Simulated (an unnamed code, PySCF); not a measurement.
Wanted: the gas-phase enthalpy of formation of OCC(F)(F)F [2,2,2-trifluoroethanol] at 298 K. Reaction (SMILES): OCC(F)(F)F [2,2,2-trifluoroethanol] + 4 C (CH4) → CC (C2H6) [ethane] + 3 CF (CH3F) + CO (CH4O) [methanol]; bond separation energy.

Each molecule is optimised on its own at B3LYP-D3(BJ)/def2-TZVP (unnamed code), one conformer each, not searched for the lowest. Correlated levels leave the core frozen unless marked. Open shells are spin-unrestricted. No spin-orbit coupling. Non-relativistic. CBS(X,Y): correlation extrapolated as X^-3; Hartree-Fock from the larger set. The bracket is a focal-point correction in the basis named. Thermal terms are rigid-rotor harmonic-oscillator values from B3LYP-D3(BJ) frequencies (unnamed code or PySCF) at 298.15 K and 1 atm. 1 Eh = 627.5095 kcal/mol. PBE is always shown; the other two functionals were drawn at random. The atomisation route leaves out scalar relativity and anharmonic zero-point terms, the atoms' spin-orbit terms, and in the frozen-core level the core correlation. Atomic data: G2/97 table in ASE.

Tabulated enthalpies of formation of the partners: C (CH4) -17.8 kcal/mol, ATcT 1.112; CC (C2H6) -20.0 kcal/mol, ATcT 1.112; CF (CH3F) -56.5 kcal/mol, ATcT 1.112; CO (CH4O) -48.0 kcal/mol, ATcT 1.112. G2/97 and CRC values are older and not checked against later work.

| level | computed ΔH of the reaction (kcal/mol) | ΔHf by atomisation and measured atoms (kcal/mol) |
|---|---|---|
| PBE/def2-TZVPD (unnamed code) | 43.8 | -242.1 |
| r2SCAN-D4/def2-TZVPD (unnamed code + dftd4) | 49.8 | -216.4 |
| wB97M-V/def2-TZVPD (unnamed code) | 46.3 | -214.4 |
| RI-MP2/CBS(cc-pVTZ,cc-pVQZ)+[CCSD(T)-MP2]/cc-pVTZ (unnamed code) | 45.8 | -213.9 |

Question: Derive ΔHf from the reaction at each level, and compare how far the levels part by the two routes.

Answer: 
The partners sum to -166.3 kcal/mol (products minus other reactants), so ΔHf = (-166.3 - ΔH):
- PBE/def2-TZVPD: -210.1; errors +2.2 by the reaction, -29.8 by atomisation
- r2SCAN-D4/def2-TZVPD: -216.1; errors -3.8 by the reaction, -4.1 by atomisation
- wB97M-V/def2-TZVPD: -212.6; errors -0.3 by the reaction, -2.1 by atomisation
- RI-MP2/CBS(cc-pVTZ,cc-pVQZ)+[CCSD(T)-MP2]/cc-pVTZ: -212.1; errors +0.2 by the reaction, -1.6 by atomisation
All levels span 6.0 kcal/mol by the reaction and 28.2 by atomisation; without PBE they span 4.0 and 2.5. The errors are against the measured -212.3 kcal/mol (CRC Handbook).
